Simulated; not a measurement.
Reaction: H2S (sulfane, SMILES S) → HS (SMILES [SH], doublet) + H (doublet) (the H-S bond breaks)
Each species at its own B3LYP-D3(BJ)/def2-TZVP minimum.

Total energies in hartree. Radicals and triplets start from unrestricted determinants; spin-orbit coupling is neglected. Cores are frozen in correlated methods. No relativity. Where a partner has so few electrons that a lower coupled-cluster level is exact, that level stands in.

```csv
species,HF/cc-pV(T+d)Z,CCSD(T)/cc-pV(T+d)Z,HF/cc-pV(Q+d)Z,CCSD(T)/cc-pV(Q+d)Z,CCSD(T)/cc-pV(5+d)Z,CCSDT(Q)/cc-pV(5+d)Z
1: H2S (SMILES S),-398.71493,-398.93816,-398.71899,-398.95726,-398.96283,-398.96390
"2: HS (SMILES [SH], doublet)",-398.10608,-398.28901,-398.10985,-398.30558,-398.31040,-398.31149
3: H (doublet),-0.49981,-0.49981,-0.49995,-0.49995,-0.49999,-0.49999
```

### Question
Work out the bond dissociation energy (0 K, harmonic B3LYP-D3(BJ) zero-point energies) in kcal/mol: take Hartree-Fock from cc-pV(Q+d)Z, extrapolate the CCSD(T) correlation energy as X^-3 (X = 3, 4), and add CCSDT(Q) - CCSD(T) in cc-pV(5+d)Z. The further terms named in the bracket sum to -0.00896 hartree. 1 hartree = 627.51 kcal/mol.

### Answer

Species 1: correlation (64·(-0.23827) - 27·(-0.22323))/37 = -0.24925; step -0.00107; E1 = -398.71899 + (-0.24925) + (-0.00107) = -398.96931
Species 2: correlation (64·(-0.19573) - 27·(-0.18293))/37 = -0.20507; step -0.00109; E2 = -398.10985 + (-0.20507) + (-0.00109) = -398.31601
Species 3: correlation (64·(0.00000) - 27·(0.00000))/37 = 0.00000; step +0.00000; E3 = -0.49995 + (0.00000) + (+0.00000) = -0.49995
-1·E1 +1·E2 +1·E3 -0.00896 = 0.14439 hartree = 90.6 kcal/mol.
